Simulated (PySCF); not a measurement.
An unknown is described by computed data only.

Formula: C5H7N.

| Quantity | Value |
| --- | --- |
| UV, first state | lowest singlet excitation: 4.48 eV (277 nm, f = 0.001) [TDDFT wB97X-D/def2-SVPD] |
| 1H NMR | chemical shifts (computed TMS as zero) by class: 11.36 (1 H), 8.90 (1 H), 7.22 (1 H), 6.88 (1 H), 5.80 (1 H), 5.57 (1 H), 5.47 (1 H) ppm [GIAO PBE0/pcSseg-1] |
| Rotational structure | rotational constants A, B, C: 6.542, 2.744, 1.933 GHz [GFN2-xTB] |
| Polarisability | 71.4 au [wB97X-D/def2-SVPD] |
| NMR, other nuclei | isotropic shieldings of nuclei other than C and H, by class: -91 (1 N) ppm [GIAO PBE0/pcSseg-1] |
| Dipole | 1.46 D [wB97X-D/def2-SVPD] |
| 13C NMR | chemical shifts (computed TMS as zero) by class: 165.8 (1 C), 145.8 (1 C), 145.5 (1 C), 131.9 (1 C), 116.5 (1 C) ppm [GIAO PBE0/pcSseg-1] |
| Triplet | lowest triplet excitation (Tamm–Dancoff): 2.90 eV [TDA wB97X-D/def2-SVPD] |

Electronic properties: PySCF, gas phase, density fitting. Levels stand in brackets. Isolated species at its GFN2-xTB geometry (one conformer only). NMR classes are plain means over equivalent atoms (diastereotopic ones count apart unless rotation or inversion swaps them), as if these changed places fast.

Problem. Give a SMILES that accounts for the data.

Solution. Numbering: `[H]/[N:6]=[CH:5]/[C:3]([CH:2]=[CH2:1])=[CH2:4]`. Its formula, C5H7N, gives 3 degrees of unsaturation: 0 rings and 3 π bonds in the structure found. 5 carbons fall into 5 classes; from least to most shielded: imine carbon [C5] (165.8 ppm), alkene CH carbon [C2] (145.8 ppm), fully substituted alkene carbon [C3] (145.5 ppm), terminal =CH2 carbon [C4] (131.9 ppm), terminal =CH2 carbon [C1] (116.5 ppm). Hydrogen classes from least to most shielded: 1 H on an imine nitrogen, N6 (11.36 ppm), 1 H on an imine carbon, C5 (8.90 ppm), 1 H on a terminal =CH2 carbon, C4 (7.22 ppm), 1 H on an alkene CH carbon, C2 (6.88 ppm), 1 H on a terminal =CH2 carbon, C1 (5.80 ppm), 1 H on a terminal =CH2 carbon, C4 (5.57 ppm), 1 H on a terminal =CH2 carbon, C1 (5.47 ppm). The other shieldings belong to: -91 ppm, imine nitrogen [N6]. The optimised geometry has point group Cs and is an asymmetric top. Structure: `[H]/N=C/C(=C)C=C`. Computed isomers that give other values at the same levels: `[H]/N=C/[C@]12C[C@H]1C2` (13C chemical shifts (computed TMS as zero) by class: 172.5 (1 C), 35.0 (2 C), 21.2 (1 C), 17.0 (1 C) ppm); `C/C=C/CC#N` (13C chemical shifts (computed TMS as zero) by class: 140.3 (1 C), 128.5 (1 C), 121.8 (1 C), 23.0 (1 C), 22.2 (1 C) ppm); `Cn1cccc1` (13C chemical shifts (computed TMS as zero) by class: 123.8 (2 C), 114.5 (2 C), 36.8 (1 C) ppm). The assignments are read from this structure; whether some other isomer fits the data as well wasn't checked.

Conformer computed: `[H]/[N:6]=[CH:5]/[C:3]([CH:2]=[CH2:1])=[CH2:4]`: C1–C2–C3–C4 180°, C2–C3–C5–N6 180°.

Wall-clock times with 13 atoms in the input: PBE0/pcSseg-1 NMR shielding (4 runs), 11 to 19 s each; TDDFT wB97X-D/def2-SVPD, 25 s. They ran on one thread (processor not recorded). The times give a sense of scale, and aren't a controlled comparison.
